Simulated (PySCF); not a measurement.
A series of substituents X on one scaffold: allyl-X. Isolated molecules, 0 K electronic values unless said otherwise. One relaxed conformer stands for each flexible species; it need not be the lowest. Strings in code marks are SMILES.

Quantity: vertical ionisation energy (energy after one electron is removed minus that of the parent at the parent's geometry), in eV.

A: `C=CC`
B: `C=CC[SeH]` (C–C–C–Se torsion -115°, C–C–Se–H torsion 57°)
C: `BCC=C`
D: `C=CCF` (C–C–C–F torsion 0°)
E: `C=CCC` (C–C–C–C torsion 120°)

Q: Put the candidates in order of vertical ionisation energy (energy after one electron is removed minus that of the parent at the parent's geometry), lowest first, for B3LYP-D3(BJ)/def2-TZVP (PySCF).

A: B (8.72 eV), C (9.47 eV), E (9.64 eV), A (9.78 eV), D (10.10 eV)
